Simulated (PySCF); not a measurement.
SMILES [CH2]CCC, doublet (PBE0/def2-SVP optimised geometry):

```
13

C     -1.724    -0.391     1.226
C     -0.238    -0.376     1.201
C      0.363     0.374     0.000
C      1.884     0.374     0.000
H     -2.288    -1.143     0.668
H     -2.287     0.443     1.655
H      0.150     0.088     2.126
H      0.149    -1.411     1.191
H     -0.013    -0.082    -0.932
H     -0.013     1.411     0.000
H      2.288     0.915    -0.869
H      2.285     0.855     0.907
H      2.285    -0.653    -0.032
```

Level of theory: unrestricted PBE0/def2-TZVP (PySCF).

### Question
What are the frontier orbital energies (α orbitals alone; a β orbital can be the lowest empty one) and the dipole moment?

### Answer
HOMO-2 -9.64 eV, HOMO-1 -9.07 eV, HOMO -5.96 eV, LUMO 1.29 eV, LUMO+1 2.02 eV; dipole moment 0.36 D.

On the same geometry unrestricted PBE/def2-TZVP (PySCF) gives HOMO-2 -8.23 eV, HOMO-1 -7.69 eV, HOMO -4.59 eV, LUMO 0.50 eV, LUMO+1 1.21 eV; dipole moment 0.41 D.

Meta-Löwdin charges at PBE0/def2-TZVP: C1 -0.26, C2 -0.20, C3 -0.18, C4 -0.34, H5 0.12, H6 0.12, H7 0.11, H8 0.11, H9 0.10, H10 0.10, H11 0.11, H12 0.11, H13 0.11.
